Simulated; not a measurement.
Reaction (substitution at a C–N bond): `C=C(F)NC` + HCl → `C=C(F)Cl` + CH₃NH₂

Gas-phase electronic energies from the program, PBE0-D4/def2-TZVP geometries. CCSD(T)/CBS adds triple-zeta CCSD(T) − MP2 to the extrapolated MP2 energy (def2 sets, frozen cores). This one scheme is used for every species. DFT in def2-TZVPP. B3LYP here is the variant with VWN-RPA as its local correlation; programs differ in this. HSE06 is defined as in plane-wave codes. One conformer a species, not always the lowest.

`C=C(F)NC`:

Z-matrix (Å, degrees):
```
C
N 1 1.451
H 1 1.090 2 108.7
H 1 1.089 2 109.6 3 117.7
H 1 1.098 2 113.2 3 -121.1
C 2 1.370 1 119.4 3 -173.3
H 2 1.008 1 114.1 3 51.0
F 6 1.340 2 111.2 1 45.0
C 6 1.329 2 128.8 1 -138.0
H 9 1.080 6 120.4 2 6.9
H 9 1.079 6 120.2 2 -171.1
```

HCl:

```xyz
2

Cl   -0.034    0.479   -0.422
H     0.034   -0.479    0.422
```

`C=C(F)Cl`:

Z-matrix (Å, degrees):
```
C
C 1 1.318
H 1 1.081 2 119.5
H 1 1.079 2 120.5 3 -180.0
F 2 1.324 1 122.7 3 -0.0
Cl 2 1.709 1 125.5 3 -180.0
```

CH₃NH₂:

Z-matrix (Å, degrees):
```
C
N 1 1.453
H 1 1.092 2 109.4
H 1 1.100 2 115.4 3 -121.6
H 1 1.092 2 109.4 3 116.8
H 2 1.012 1 110.6 3 62.6
H 2 1.012 1 110.6 3 -179.3
```

| level | ΔE (kcal/mol) | difference from CCSD(T)/CBS |
| --- | --- | --- |
| LDA (SPW92) | 12.8 | 2.7 |
| PBE-D4 | 9.9 | -0.2 |
| revPBE-D4 | 9.8 | -0.3 |
| r2SCAN-D4 | 11.0 | 0.9 |
| B97M-V | 10.8 | 0.7 |
| PBE0-D4 | 11.0 | 0.9 |
| B3LYP-D4 | 10.9 | 0.8 |
| r2SCANh-D4 | 11.3 | 1.2 |
| r2SCAN0-D4 | 11.7 | 1.6 |
| HSE06-D4 | 11.0 | 0.9 |
| BHLYP-D4 | 12.0 | 1.9 |
| CAM-B3LYP-D4 | 11.8 | 1.7 |
| ωB97X-V | 10.9 | 0.8 |
| ωB97M-V | 10.7 | 0.6 |
| B2PLYP | 10.4 | 0.3 |
| PBE-QIDH | 11.3 | 1.2 |
| PBE | 9.3 | -0.8 |
| BLYP | 8.8 | -1.3 |
| r2SCAN | 10.8 | 0.7 |
| PBE0 | 10.5 | 0.4 |
| B3LYP | 10.1 | 0.0 |
| r2SCANh | 11.1 | 1.0 |
| r2SCAN0 | 11.5 | 1.4 |
| HSE06 | 10.5 | 0.4 |
| CAM-B3LYP | 11.3 | 1.2 |
| LC-ωPBE | 10.9 | 0.8 |
| RPA@PBE/def2-TZVPP | 10.4 | 0.3 |
| HF/def2-SVP | 16.3 | 6.2 |
| MP2/def2-SVP | 14.2 | 4.1 |
| CCSD/def2-SVP | 14.0 | 3.9 |
| CCSD(T)/def2-SVP | 13.8 | 3.7 |
| HF/def2-TZVPP | 12.2 | 2.1 |
| MP2/def2-TZVPP | 10.8 | 0.7 |
| CCSD(T)/def2-TZVPP | 10.7 | 0.6 |
| HF/def2-QZVPP | 12.1 | 2.0 |
| MP2/def2-QZVPP | 10.4 | 0.3 |
| SCS-MP2/def2-QZVPP | 9.9 | -0.2 |
| HF/CBS(def2) | 12.1 | 2.0 |
| MP2/CBS(def2) | 10.2 | 0.1 |
| CCSD/CBS(def2) | 10.5 | 0.4 |
| CCSD(T)/CBS | 10.1 | 0 |

Largest T1 diagnostic among the species: 0.011.

From PBE to PBE0 (25 % exact exchange), in def2-TZVPP and without D4, ΔE moves by +1.2 kcal/mol. The D4 term adds +0.8 kcal/mol with B3LYP and +0.5 kcal/mol with PBE0; it sums over pairs of atoms, weighted by their polarisabilities, and B3LYP, whose exchange is more repulsive, gets the larger term. In def2-TZVPP, CCSD(T) changes the Hartree–Fock value by −1.5 kcal/mol (the triples alone add −0.3 kcal/mol) and MP2 changes it by −1.4 kcal/mol.

CCSD(T)/CBS has its own doubt, a few kJ/mol and more with outer-core shells, so smaller differences from it don't rank the levels.

Wall-clock times of runs on species here (2 to 11 atoms): CCSD(T)/def2-QZVPP single point, 0.95 s on 2 threads; CCSD(T)/def2-SVP single point (4 runs), 0.1 to 4.6 s each on 2 to 4 threads; LC-wPBE/def2-TZVPP single point, 2 s on 4 threads; r2SCAN-D4/def2-TZVPP single point (4 runs), 0.6 to 4.4 s each on 2 to 4 threads; wB97M-V/def2-TZVPP single point (4 runs), 0.8 to 12 s each on 2 to 4 threads; PBE0-D4/def2-TZVP vibrational analysis (4 runs), 1.5 s to 1.9 min each on 2 to 4 threads. The processor wasn't recorded. The program was a development build.
